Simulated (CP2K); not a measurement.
# C2HFO2 (SMILES O=C=C(O)F): GFN2-xTB

Aim: the energy change on altering one bond length of C2HFO2 at GFN2-xTB, from 2 runs. 

The calculation is run with CP2K 2026.2.

4 further runs of the same task are left out: 2 that didn't finish, 2 set aside as unsound or not needed.

## (1) Starting point

C2HFO2: 6 atoms, total charge 0, spin state singlet. As SMILES, `O=C=C(O)F`. Geometry: relaxed at GFN2-xTB. This is one conformer, not always the lowest.

Bond lengths: O1–C2 1.168 Å, C2–C3 1.308 Å, C3–O4 1.361 Å, C3–F5 1.361 Å, O4–H6 0.965 Å. Angles: O1–C2–C3 178.8°, C2–C3–O4 125.2°, C2–C3–F5 119.5°, O4–C3–F5 115.3°, C3–O4–H6 107.9°.

## (2) Energy and gradient at GFN2-xTB

File molecule.xyz:

```xyz
6

O      1.011640    -2.143770     0.163540
C      0.564650    -1.067180     0.086840
C      0.075710     0.141050    -0.023260
O     -1.248790     0.454890    -0.015290
F      0.924190     1.200080    -0.133340
H     -1.327410     1.414930    -0.078490
```

File gas.inp:

```
&FORCE_EVAL
 METHOD Quickstep
 &DFT
  &QS
   METHOD XTB
   EPS_DEFAULT 1.0E-10
   &XTB
    GFN_TYPE TBLITE
    &TBLITE
     METHOD GFN2
    &END
    CHECK_ATOMIC_CHARGES F
   &END
  &END
  &POISSON
   PERIODIC NONE
   POISSON_SOLVER ANALYTIC
  &END
  &SCF
   SCF_GUESS ATOMIC
   EPS_SCF 1.0E-06
   MAX_SCF 150
   ADDED_MOS 2
   &DIAGONALIZATION
    ALGORITHM STANDARD
   &END
   &MIXING
    METHOD DIRECT_P_MIXING
    ALPHA 0.4
   &END
  &END
  &PRINT
   &MOMENTS
    PERIODIC F
    REFERENCE COM
    MAX_MOMENT 1
   &END
   &MO ON
    ENERGIES T
    OCCUPATION_NUMBERS T
    NDIGITS 6
    &EACH
     QS_SCF 0
    &END
    ADD_LAST NUMERIC
   &END
   &HIRSHFELD OFF
   &END
  &END
 &END
 &SUBSYS
  &CELL
   ABC 14.3 15.6 12.3
   PERIODIC NONE
  &END
  &TOPOLOGY
   COORD_FILE_NAME molecule.xyz
   COORD_FILE_FORMAT XYZ
   &CENTER_COORDINATES
   &END
  &END
 &END
 &PRINT
  &FORCES ON
  &END
 &END
&END

&GLOBAL
 PROJECT gas
 RUN_TYPE ENERGY_FORCE
 PRINT_LEVEL MEDIUM
&END
```

Command:

```bash
$ OMP_NUM_THREADS=1 cp2k.psmp -i gas.inp > gas.out 2>&1
```

Log, shortened:

```text
CP2K| version string:                                       CP2K version 2026.2
[...]
 GLOBAL| Method name                                                        CP2K
[...]
 GLOBAL| Run type                                                   ENERGY_FORCE
[...]
                             - Atoms:                                          6
[...]
                             - Spherical basis functions:                     21
[...]
 Number of electrons:                                                         28
[...]
  *** SCF run converged in    14 steps ***
[...]
  Fermi energy:                                                -0.34970720742366
[...]
 TB_DIPOLE| Moment [Debye]         -1.01885760       1.00738187      -0.02770058
 TB_DIPOLE| Derivative [a.u.]       0.00000000       0.00000000       0.00000000
[...]
 ENERGY| Total FORCE_EVAL ( QS ) energy [hartree]            -17.582037335788616
 FORCES| Atomic forces [hartree/bohr]
 FORCES|   Atom     x               y               z               |f|
 FORCES|      1  1.23462204E-04 -2.22359520E-05  1.45433459E-05   1.26288805E-04
 FORCES|      2 -2.37507647E-05  8.62668629E-05  5.56606720E-05   1.05376377E-04
 FORCES|      3 -1.88897270E-04 -2.56496374E-04 -7.90431434E-05   3.28207841E-04
 FORCES|      4 -5.04225282E-05  2.16814762E-04 -9.73024503E-05   2.42937933E-04
 FORCES|      5  2.77130568E-04  3.58553240E-05 -1.04989911E-05   2.79637595E-04
 FORCES|      6 -1.37522210E-04 -6.02046226E-05  1.16640567E-04   1.90110433E-04
 FORCES| Sum     1.11022302E-16  1.94309358E-16 -3.02221356E-18
 FORCES| Total atomic force                                       2.23810661E-16
[...]
```

It took 0.26 s on 1 thread of Arm Neoverse V1, shared host.

## (3) The distorted shape at the same level

Changes to molecule.xyz since step 2:

```diff
@@ -2,3 +2,3 @@
 
-O      1.011640    -2.143770     0.163540
+O      1.279816    -2.789682     0.209557
 C      0.564650    -1.067180     0.086840
```

File mol.inp:

```
&GLOBAL
 PROJECT_NAME mol
 RUN_TYPE ENERGY_FORCE
 PRINT_LEVEL MEDIUM
&END GLOBAL

&FORCE_EVAL
 METHOD QUICKSTEP
 &DFT
  # Quickstep
  &QS
   METHOD XTB
   EPS_DEFAULT 1.0E-10
   &XTB
    GFN_TYPE TBLITE
    &TBLITE
     METHOD GFN2
    &END TBLITE
    CHECK_ATOMIC_CHARGES F
   &END XTB
  &END QS
  # isolated system
  &POISSON
   PERIODIC NONE
   POISSON_SOLVER ANALYTIC
  &END POISSON
  # SCF settings
  &SCF
   SCF_GUESS ATOMIC
   EPS_SCF 1.0E-06
   MAX_SCF 150
   ADDED_MOS 2
   &DIAGONALIZATION
    ALGORITHM STANDARD
   &END DIAGONALIZATION
   &MIXING
    METHOD DIRECT_P_MIXING
    ALPHA 0.4
   &END MIXING
  &END SCF
  &PRINT
   &MOMENTS
    PERIODIC F
    REFERENCE COM
    MAX_MOMENT 1
   &END MOMENTS
   &MO ON
    ENERGIES T
    OCCUPATION_NUMBERS T
    NDIGITS 6
    &EACH
     QS_SCF 0
    &END EACH
    ADD_LAST NUMERIC
   &END MO
   &HIRSHFELD OFF
   &END HIRSHFELD
  &END PRINT
 &END DFT
 &SUBSYS
  &CELL
   ABC 14.6 16.2 12.3
   PERIODIC NONE
  &END CELL
  &TOPOLOGY
   COORD_FILE_NAME molecule.xyz
   COORD_FILE_FORMAT XYZ
   &CENTER_COORDINATES
   &END CENTER_COORDINATES
  &END TOPOLOGY
 &END SUBSYS
 # extra output
 &PRINT
  &FORCES ON
  &END FORCES
 &END PRINT
&END FORCE_EVAL
```

Command:

```bash
$ OMP_NUM_THREADS=1 cp2k.psmp -i mol.inp > mol.out 2>&1
```

Log, shortened:

```text
CP2K| version string:                                       CP2K version 2026.2
[...]
 GLOBAL| Method name                                                        CP2K
[...]
 GLOBAL| Run type                                                   ENERGY_FORCE
[...]
                             - Atoms:                                          6
[...]
                             - Spherical basis functions:                     21
[...]
 Number of electrons:                                                         28
[...]
  *** SCF run converged in    28 steps ***
[...]
  Fermi energy:                                                -0.43297178937123
[...]
 TB_DIPOLE| Moment [Debye]         -2.41638693       4.22134244      -0.27974166
 TB_DIPOLE| Derivative [a.u.]       0.00000000       0.00000000       0.00000000
[...]
 ENERGY| Total FORCE_EVAL ( QS ) energy [hartree]            -17.331021805844784
 FORCES| Atomic forces [hartree/bohr]
 FORCES|   Atom     x               y               z               |f|
 FORCES|      1 -6.92874517E-02  1.67640658E-01 -1.22026032E-02   1.81804963E-01
 FORCES|      2  6.29265753E-02 -1.52204463E-01  1.08998673E-02   1.65059866E-01
 FORCES|      3 -1.37283737E-02 -1.30331720E-03  1.04509479E-03   1.38296458E-02
 FORCES|      4  3.36354539E-02 -6.62537422E-03 -5.27826053E-04   3.42858272E-02
 FORCES|      5 -1.13946333E-02 -1.06441128E-02  9.79300137E-04   1.56235026E-02
 FORCES|      6 -2.15157053E-03  3.13660863E-03 -1.93832911E-04   3.80856149E-03
 FORCES| Sum    -3.81639165E-17  1.20129601E-16  7.94178091E-18
 FORCES| Total atomic force                                       1.26295991E-16
[...]
```

Run time: 0.3 s. Hardware: 1 thread of Arm Neoverse V1, shared host.

## (4) Results

At GFN2-xTB:

```
                                                         quantity         value
                                        first shape: total energy  -17.58204 Eh
           first shape: dipole moment (from atomic charges alone)        1.43 D
                                         first shape: HOMO energy     -10.62 eV
                                         first shape: LUMO energy      -8.62 eV
                                       first shape: HOMO–LUMO gap       2.00 eV
                            first shape: largest force on an atom    0.017 eV/Å
                                    distorted shape: total energy  -17.33102 Eh
       distorted shape: dipole moment (from atomic charges alone)        4.87 D
                                     distorted shape: HOMO energy     -12.21 eV
                                     distorted shape: LUMO energy     -11.36 eV
                                   distorted shape: HOMO–LUMO gap       0.85 eV
                        distorted shape: largest force on an atom    9.349 eV/Å
energy change with the O1–C2 bond stretched from 1.168 to 1.869 Å      6.830 eV
```

With the O1–C2 bond stretched from 1.168 to 1.869 Å the energy rises by 6.83 eV (158 kcal/mol). A restricted reference can't describe the breaking bond well at this length. The dipole (first shape) comes from point charges on the atoms alone, without atomic dipoles, so it is partial. The dipole (distorted shape) comes from point charges on the atoms alone, without atomic dipoles, so it is partial.
